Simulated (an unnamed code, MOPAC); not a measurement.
Bonds to the group Y in drum (HSn)5(YSn)O6(HCO2)6. Isolated molecules, 0 K electronic values unless said otherwise. Each species was relaxed from one start; no search for lower structures was made at this level. In the def2 sets, heavy atoms carry core potentials. Strings in code marks are SMILES.

Quantity: electronic energy of homolysis of the metal–ligand bond (relaxed doublet parts, no counterpoise, zero-point or spin–orbit term), in kcal/mol. Semi-empirical values (MOPAC) are differences of heats of formation. In def2-SVP and cc-pVDZ the basis set superposition error makes bonds too strong.

Level 1: PBE0-D3(BJ)/def2-SVP // PBE-D3(BJ)/def2-SVP (unnamed code)
Level 2: AM1 // PBE-D3(BJ)/def2-SVP (MOPAC)
Level 3: PM6 // PBE-D3(BJ)/def2-SVP (MOPAC)
Level 4: PM7 // PBE-D3(BJ)/def2-SVP (MOPAC)

```csv
species,level 2,level 3,level 4
"2,2,2-trifluoroethyl: drum (HSn)5(2,2,2-trifluoroethylSn)O6(HCO2)6",25.2,47.1,46.8
ethyl: drum (HSn)5(ethylSn)O6(HCO2)6,35.0,35.8,30.7
but-3-enyl: drum (HSn)5(but-3-enylSn)O6(HCO2)6,33.2,36.7,31.8
cyclopentyl: drum (HSn)5(cyclopentylSn)O6(HCO2)6,24.5,29.7,24.1
methyl: drum (HSn)5(methylSn)O6(HCO2)6,46.7,44.1,41.8
```

Task: What does level 1 give for each?

Result: 
- 2,2,2-trifluoroethyl: drum (HSn)5(2,2,2-trifluoroethylSn)O6(HCO2)6: 76.7
- ethyl: drum (HSn)5(ethylSn)O6(HCO2)6: 70.0
- but-3-enyl: drum (HSn)5(but-3-enylSn)O6(HCO2)6: 71.3
- cyclopentyl: drum (HSn)5(cyclopentylSn)O6(HCO2)6: 65.7
- methyl: drum (HSn)5(methylSn)O6(HCO2)6: 73.5
